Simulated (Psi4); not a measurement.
# wB97X-V/aug-cc-pVDZ run of SOF2 (thionyl fluoride)

Aim: the vertical ionisation energy of SOF2 (thionyl fluoride) at wB97X-V/aug-cc-pVDZ, from 2 runs. 

The calculation is run with Psi4 1.11.

### Step 1. The structure to begin with

SOF2: 4 atoms, total charge 0, spin state singlet. SMILES: `O=S(F)F`. The shape is that of a PBE0-D4/def2-TZVP optimisation.

Bond lengths: O1–S2 1.419 Å, S2–F3 1.588 Å, S2–F4 1.588 Å. Angles: O1–S2–F3 106.5°, O1–S2–F4 106.4°, F3–S2–F4 93.0°.

### Step 2. A single-point energy at wB97X-V/aug-cc-pVDZ

File job.json:

```json
{
  "schema_name": "qcschema_input",
  "schema_version": 1,
  "molecule": {
    "schema_name": "qcschema_molecule",
    "schema_version": 2,
    "symbols": ["O", "S", "F", "F"],
    "geometry": [1.76198064, 0.12585576, -1.92336325, -0.28591556, -0.80540127, -0.46430571, -2.12480805, 1.51971775, 0.00075589, 0.64874298, -0.84017224, 2.38691307],
    "molecular_charge": 0,
    "molecular_multiplicity": 1,
    "fix_symmetry": "c1"
  },
  "driver": "energy",
  "model": {
    "method": "wb97x-v",
    "basis": "aug-cc-pVDZ"
  },
  "keywords": {
    "puream": true,
    "e_convergence": 1e-09,
    "d_convergence": 1e-08,
    "scf_type": "pk",
    "dft_radial_points": 99,
    "dft_spherical_points": 590
  }
}
```

Started as:

```sh
$ psi4 --qcschema job.json -n 1 --memory 1600MB
```

stdout:

```text
[...]
  Running in c1 symmetry.
[...]
  Nuclear repulsion =  193.929517276310037
[...]
  Multiplicity = 1
[...]
  Nalpha       = 21
  Nbeta        = 21
[...]
    Number of basis functions: 96
[...]
   @RKS iter   1:  -672.74299527263997    1.59338e-01   7.49039e-03 DIIS/ADIIS
[...]
   @RKS iter  13:  -672.94185792681219    4.54747e-13   2.33735e-09 DIIS
[...]
    Orbital Energies [Eh]
    ---------------------
    Doubly Occupied:
       1A    -89.149012     2A    -24.845870     3A    -24.845858
       4A    -19.287608     5A     -8.288551     6A     -6.245637
       7A     -6.244813     8A     -6.235309     9A     -1.445442
      10A     -1.382558    11A     -1.250388    12A     -0.864134
      13A     -0.724303    14A     -0.690679    15A     -0.660317
      16A     -0.608124    17A     -0.599583    18A     -0.572160
      19A     -0.529093    20A     -0.498725    21A     -0.446125
[...]
  @RKS Final Energy:  -672.94185792681219
   => Energetics <=
    Nuclear Repulsion Energy =            193.9295172763100368
    One-Electron Energy =               -1315.3343789363361793
    Two-Electron Energy =                 488.9771827653434002
    DFT Exchange-Correlation Energy =     -40.6876609280393993
    Empirical Dispersion Energy =           0.0000000000000000
    VV10 Nonlocal Energy =                  0.1734818959099821
    Total Energy =                       -672.9418579268121903
[...]
 Multipole Moments:
 ------------------------------------------------------------------------------------
     Multipole            Electronic (a.u.)      Nuclear  (a.u.)        Total (a.u.)
 ------------------------------------------------------------------------------------
 L = 1.  Multiply by 2.5417464519 to convert [e a0] to [Debye]
 Dipole X            :         -1.0863412            0.6345250           -0.4518162
 Dipole Y            :         -0.0413858           -0.4738255           -0.5152113
 Dipole Z            :          1.2215524           -1.2061231            0.0154293
 Magnitude           :                                                    0.6854332
[...]
```

The result, in JSON:

```text
{
 "driver": "energy",
 "model": {
  "method": "wb97x-v",
  "basis": "aug-cc-pVDZ"
 },
 "success": true,
 "return_result": -672.9418579268122,
 "properties": {
  "calcinfo_nbasis": 96,
  "calcinfo_nmo": 96,
  "calcinfo_nalpha": 21,
  "calcinfo_nbeta": 21,
  "calcinfo_natom": 4,
  "nuclear_repulsion_energy": 193.92951727631004,
  "return_energy": -672.9418579268122,
  "scf_one_electron_energy": -1315.3343789363362,
  "scf_two_electron_energy": 488.9771827653434,
  "scf_vv10_energy": 0.17348189590998206,
  "scf_xc_energy": -40.6876609280394,
  "scf_dipole_moment": [-0.4518162272647912, -0.5152113121132684, 0.015429290373245141],
  "scf_total_energy": -672.9418579268122,
  "scf_iterations": 13
 }
}
```

Wall time 81 s (1 thread of Intel Xeon Platinum 8259CL at 2.50GHz (Skylake/Cascade Lake), shared host); peak memory 0.83 GiB.

### Step 3. The doublet cation, same level

File job.py:

```python
import psi4

psi4.set_memory('1600 MB')
psi4.set_num_threads(1)
psi4.core.set_output_file('output.dat', False)

geom = psi4.geometry("""
1 2
O      1.76198064     0.12585576    -1.92336325
S     -0.28591556    -0.80540127    -0.46430571
F     -2.12480805     1.51971775     0.00075589
F      0.64874298    -0.84017224     2.38691307
units bohr
symmetry c1
""")

options = {'basis': 'aug-cc-pVDZ', 'reference': 'uks', 'puream': True, 'e_convergence': 1e-09, 'd_convergence': 1e-08, 'scf_type': 'pk', 'dft_radial_points': 99, 'dft_spherical_points': 590, 'maxiter': 100}
psi4.set_options(options)

energy_value = psi4.energy('wb97x-v', molecule=geom)
print('E =', round(energy_value, 9))
```

Started as:

```sh
$ python job.py
```

output.dat:

```text
[...]
  Running in c1 symmetry.
[...]
  Nuclear repulsion =  193.929517276310037
[...]
  Multiplicity = 2
[...]
  Nalpha       = 21
  Nbeta        = 20
[...]
    Number of basis functions: 96
[...]
   @UKS iter   1:  -672.21928133863332    6.83052e-01   7.74664e-03 ADIIS/DIIS
[...]
   @UKS iter  17:  -672.48309330145412   -7.27596e-12   7.02087e-09 DIIS
[...]
   @S^2 Observed:                7.628695866E-01
[...]
    Orbital Energies [Eh]
    ---------------------
    Alpha Occupied:
       1A    -89.488702     2A    -25.147080     3A    -25.147069
       4A    -19.671963     5A     -8.625962     6A     -6.581667
       7A     -6.581545     8A     -6.576825     9A     -1.744036
      10A     -1.672428    11A     -1.605872    12A     -1.175382
      13A     -1.018408    14A     -1.006251    15A     -0.975716
      16A     -0.906724    17A     -0.888487    18A     -0.854635
      19A     -0.852587    20A     -0.823936    21A     -0.795014
    Alpha Virtual:
      22A     -0.262243    23A     -0.214535    24A     -0.135201
      25A     -0.100544    26A     -0.061823    27A     -0.061437
[...]
  @UKS Final Energy:  -672.48309330145412
   => Energetics <=
    Nuclear Repulsion Energy =            193.9295172763100368
    One-Electron Energy =               -1302.1464726711387812
    Two-Electron Energy =                 476.0220045674008702
    DFT Exchange-Correlation Energy =     -40.4588937781944935
    Empirical Dispersion Energy =           0.0000000000000000
    VV10 Nonlocal Energy =                  0.1707513041682303
    Total Energy =                       -672.4830933014541188
[...]
 Multipole Moments:
 ------------------------------------------------------------------------------------
     Multipole            Electronic (a.u.)      Nuclear  (a.u.)        Total (a.u.)
 ------------------------------------------------------------------------------------
 L = 1.  Multiply by 2.5417464519 to convert [e a0] to [Debye]
 Dipole X            :         -0.7980474            0.6345250           -0.1635224
 Dipole Y            :         -0.1896887           -0.4738255           -0.6635142
 Dipole Z            :          0.7398364           -1.2061231           -0.4662867
 Magnitude           :                                                    0.8272931
[...]
```

Standard output:

```text
E = -672.483093301
```

Run time: 1.8 min. Hardware: 1 thread of Intel Xeon Platinum 8259CL at 2.50GHz (Skylake/Cascade Lake), shared host; peak memory 0.84 GiB.

### Step 4. Outcome

At wB97X-V/aug-cc-pVDZ:

```
                                          quantity          value
                        singlet SOF2: total energy  -672.94186 Eh
                       singlet SOF2: dipole moment         1.74 D
                         singlet SOF2: HOMO energy      -12.14 eV
                         singlet SOF2: LUMO energy        0.90 eV
                       singlet SOF2: HOMO–LUMO gap       13.04 eV
                      doublet cation: total energy  -672.48309 Eh
doublet cation: HOMO energy (highest over α and β)      -21.63 eV
 doublet cation: LUMO energy (lowest over α and β)      -12.84 eV
                              doublet cation: ⟨S²⟩          0.763
vertical ionisation energy (to the doublet cation)      12.484 eV
```

Removing an electron at fixed nuclei costs 12.48 eV (288 kcal/mol). −ε(HOMO) before ionisation, 12.14 eV, is 0.34 eV below this ionisation energy.
